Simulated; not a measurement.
A run for the program: R-CCSD(T)/def2-SVPD on PH3 (SMILES P) with ghost functions, monomers drawn apart or pushed together.

Input:
```yaml
crystal:
  periodic: [false, false, false]
  atoms:
    - {symbol: P, position_ang: [-0.49586256, -0.55325308, 0.41387255]}
    - {symbol: H, position_ang: [-1.84810845, -0.66957907, 0.01012929]}
    - {symbol: H, position_ang: [-0.16150490, 0.39960014, -0.57888956]}
    - {symbol: H, position_ang: [-0.05445446, -1.66632094, -0.34205956]}
basis:
  gaussian:
    orbitals: def2-SVPD
    ghost_atoms:
      - {symbol: I, position_ang: [0.80769697, 0.10128532, 5.45043591]}
      - {symbol: H, position_ang: [0.40685908, -0.10306645, 3.88305007]}
magnetization: {spin_polarized: false}
correlation: {method: ccsd_t, electrons: outside_noble_gas}
scf: {lower_state_search: off}
```

The head of its log:

```
Functional definition: HF
[...]
these checks for a lower state are left out or cut short: stability, starts, cluster_reference, orbital_swaps, neighbouring_geometries, increment
integrals: 0.08 GiB planned
725 factors; integrals over basis functions are off by at most 1.5e-3 eV
mean field: 0.14 GiB planned
mean field evaluation 1: about -9315.7744 eV, gradient 9.2e0 eV
mean field evaluation 2: about -9315.7738 eV, gradient 9.2e0 eV
mean field evaluation 4: about -9316.2813 eV, gradient 7.2e-1 eV
mean field evaluation 8: about -9316.2859 eV, gradient 2.1e-4 eV
mean field -9316.28587948 eV, -342.3671912654 hartree, gradient 2.8e-6 eV, S^2 0.000000; 0 other end points of the search recorded, 0 dependent functions left out
5 core orbitals not correlated
reference -9316.28587948 eV, -342.3671912654 hartree; 4, 4 occupied and 82, 82 virtual orbitals, 725 factors
```

Problem. What total energy does the run end on?

Solution. -342.5429 hartree (reference determinant -342.3672, T1 diagnostic 0.013).
